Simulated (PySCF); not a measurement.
A molecule has these computed properties:

```
Quantity                                                                                              Result
------------------------------------------------------------------------------------------------  ----------
dipole moment (r2SCAN/def2-TZVPD, PySCF; gas phase, geometry PBE0-D3(BJ)/def2-TZVP)                   4.81 D
dipole moment (B3LYP/def2-TZVPD, PySCF; gas phase, geometry B3LYP-D3(BJ)/def2-TZVP)                   4.85 D
orbital gap (B3LYP/def2-TZVPD, PySCF; gas phase, geometry B3LYP-D3(BJ)/def2-TZVP)                    3.68 eV
orbital gap (r2SCAN/def2-TZVPD, PySCF; gas phase, geometry PBE0-D3(BJ)/def2-TZVP)                    2.59 eV
mean static polarisability (PBE/def2-TZVPD, PySCF; gas phase, geometry B3LYP-D3(BJ)/def2-TZVP)    45.2 bohr³
orbital gap (PBE/def2-TZVPD, PySCF; gas phase, geometry B3LYP-D3(BJ)/def2-TZVP)                      1.98 eV
highest occupied level (PBE/def2-TZVPD, PySCF; gas phase, geometry B3LYP-D3(BJ)/def2-TZVP)          -7.48 eV
highest occupied level (B3LYP/def2-TZVPD, PySCF; gas phase, geometry B3LYP-D3(BJ)/def2-TZVP)        -8.86 eV
mean static polarisability (r2SCAN/def2-TZVPD, PySCF; gas phase, geometry PBE0-D3(BJ)/def2-TZVP)  43.1 bohr³
```

Problem. Identify it.
(A) H5FMo (SMILES [F][MoH5])
(B) F3MoO+ (SMILES [O]=[Mo+]([F])([F])[F])
(C) MoO3 (SMILES [O]=[Mo](=[O])=[O])
(D) C2H5NO (SMILES CC(N)=O)

Solution. C, MoO3 (SMILES [O]=[Mo](=[O])=[O]). The others differ: F3MoO+ (SMILES [O]=[Mo+]([F])([F])[F]) has orbital gap 5.19 eV (PBE/def2-TZVPD, PySCF; gas phase, geometry r2SCAN-D4/def2-SVP) and highest occupied level -16.76 eV (PBE/def2-TZVPD, PySCF; gas phase, geometry r2SCAN-D4/def2-SVP); C2H5NO (SMILES CC(N)=O) has orbital gap 5.10 eV (PBE/def2-TZVPD, PySCF; gas phase, geometry PBE-D3(BJ)/def2-SVP) and highest occupied level -5.78 eV (PBE/def2-TZVPD, PySCF; gas phase, geometry PBE-D3(BJ)/def2-SVP); H5FMo (SMILES [F][MoH5]), a hypothetical molecule run as a singlet at a C4v geometry that is not an energy minimum, has orbital gap 0.67 eV (PBE/def2-TZVPD, PySCF) and mean static polarisability 51.8 bohr³ (PBE/def2-TZVPD, PySCF).
